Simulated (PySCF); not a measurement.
An unknown is described by computed data only.

Elements present: C, F and H. Monoisotopic mass: 74.0532 u.

- Rotational structure: rotational constants A, B, C: 7.992, 4.101, 3.087 GHz [GFN2-xTB]
- Dipole: 1.78 D [PBE0/pcSseg-1]
- 13C NMR: chemical shifts (computed TMS as zero) by class: 147.2 (1 C), 119.0 (1 C), 93.0 (1 C), 24.6 (1 C) ppm [GIAO PBE0/pcSseg-1]
- NMR, other nuclei: isotropic shieldings of nuclei other than C and H, by class: 389 (1 F) ppm [GIAO PBE0/pcSseg-1]
- 1H NMR: chemical shifts (computed TMS as zero) by class: 6.05 (1 H), 5.86 (1 H), 5.54 (1 H), 5.37 (1 H), 1.39 (3 H) ppm [GIAO PBE0/pcSseg-1]
- Couplings: largest of the computed one-bond spin–spin couplings (means over like bonds): 19F–13C -229.6, 13C–1H +166.0, 13C–1H +165.0, 13C–1H +159.4, 13C–1H +155.5, 13C–1H +134.4 (×3), 13C–13C +80.7, 13C–13C +47.7 Hz [B3LYP/pcJ-1, spin–dipole term left out for some pairs]

Gas-phase values; electronic properties from PySCF, density fitting. Levels stand in brackets. Geometry: GFN2-xTB, one conformer, isolated molecule. NMR classes are plain means over equivalent atoms (diastereotopic ones count apart unless rotation or inversion swaps them), as if these changed places fast.

Question: Which formula fits the mass and the elements?

Answer: C4H7F (calculated 74.0532). No other formula that holds each of these elements comes within 0.0003 u with a fitting electron parity and a possible valence count.

Question: What is the compound? Reason from the data.

Answer: Numbering: `[CH2:1]=[CH:2][C@H:3]([CH3:4])[F:5]`. Its formula, C4H7F, gives 1 degree of unsaturation: 0 rings and 1 π bond in the structure found. 4 carbons fall into 4 classes; from least to most shielded: alkene CH carbon [C2] (147.2 ppm), terminal =CH2 carbon [C1] (119.0 ppm), sp3 C–F carbon [C3] (93.0 ppm), methyl carbon [C4] (24.6 ppm). Hydrogen classes from least to most shielded: 1 H on an alkene CH carbon, C2 (6.05 ppm), 1 H on a terminal =CH2 carbon, C1 (5.86 ppm), 1 H on a terminal =CH2 carbon, C1 (5.54 ppm), 1 H on an sp3 C–F carbon, C3 (5.37 ppm), 3 H on a methyl carbon, C4 (1.39 ppm, a mean of values up to 0.6 ppm apart in this geometry). The other shieldings belong to: 389 ppm, alkyl fluorine [F5]. The couplings run between: -229.6 Hz, alkyl fluorine [F5] and sp3 C–F carbon [C3]; +166.0 Hz, terminal =CH2 carbon [C1] and its hydrogen; +165.0 Hz, terminal =CH2 carbon [C1] and its hydrogen; +159.4 Hz, alkene CH carbon [C2] and its hydrogen; +155.5 Hz, sp3 C–F carbon [C3] and its hydrogen; +134.4 Hz, methyl carbon [C4] and its hydrogen (with 2 like pairs); +80.7 Hz, terminal =CH2 carbon [C1] and alkene CH carbon [C2]; +47.7 Hz, alkene CH carbon [C2] and sp3 C–F carbon [C3]. The optimised geometry has point group C1 and is an asymmetric top. Structure: `C=C[C@H](C)F`. Computed isomers that give other values at the same levels: `FCC1CC1` (13C chemical shifts (computed TMS as zero) by class: 92.1 (1 C), 14.6 (1 C), 4.5 (2 C) ppm); `C=C(C)CF` (13C chemical shifts (computed TMS as zero) by class: 148.8 (1 C), 114.8 (1 C), 88.5 (1 C), 20.6 (1 C) ppm); `C/C=C\CF` (13C chemical shifts (computed TMS as zero) by class: 138.1 (1 C), 131.1 (1 C), 85.1 (1 C), 17.0 (1 C) ppm). The assignments are read from this structure; whether some other isomer fits the data as well wasn't checked. The mirror image fits equally.

Conformer computed: `[CH2:1]=[CH:2][C@H:3]([CH3:4])[F:5]`: C1–C2–C3–C4 115°.

Wall times with 12 atoms in the input: PBE0/pcSseg-1 NMR shielding (4 runs), 6.4 to 9.9 s each; B3LYP/pcJ-1 indirect spin-spin coupling, 43 s. They ran on one thread (processor not recorded). Each time covers all that its run computed.
